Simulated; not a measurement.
Two isomers of C3H6OS: A = `C=C(S)OC`, B = `CCC(=O)S`.

Computed with an electronic-structure code on PBE0-D4/def2-TZVP structures; ΔE is electronic, products minus reactants. CBS: MP2 limit from def2 TZ/QZ plus the TZ coupled-cluster correction, frozen cores. DFT in def2-TZVPP. B3LYP here is the variant with VWN-RPA as its local correlation; programs differ in this. One conformer a species, not always the lowest.

Problem. Which is lower in electronic energy at CCSD(T)/CBS, and by how much? (Best estimate.)

Solution. Computed: B, by 121.8 kJ/mol.

Problem. Give E(B) − E(A) in kJ/mol with ωB97M-V, CCSD(T)/def2-TZVPP, PBE0-D4, PBE-D4, B3LYP-D4, r2SCAN-D4, HF/def2-TZVPP. (Estimate.)

Solution. The calculation gave: ωB97M-V -122.7, CCSD(T)/def2-TZVPP -123.8, PBE0-D4 -126.2, PBE-D4 -128.5, B3LYP-D4 -122.3, r2SCAN-D4 -130.1, HF/def2-TZVPP -124.4. None reverses the order clearly.

Largest T1 diagnostic: 0.014.

Wall times of runs on species here (11 atoms): PBE-D4/def2-TZVPP single point (2 runs), 2 to 2.1 s each; CCSD(T)/def2-TZVPP single point (2 runs), 1.7 to 2.4 min each. They ran on 4 threads of Arm Neoverse V2. The hosts were shared with other jobs. The program was a development build.
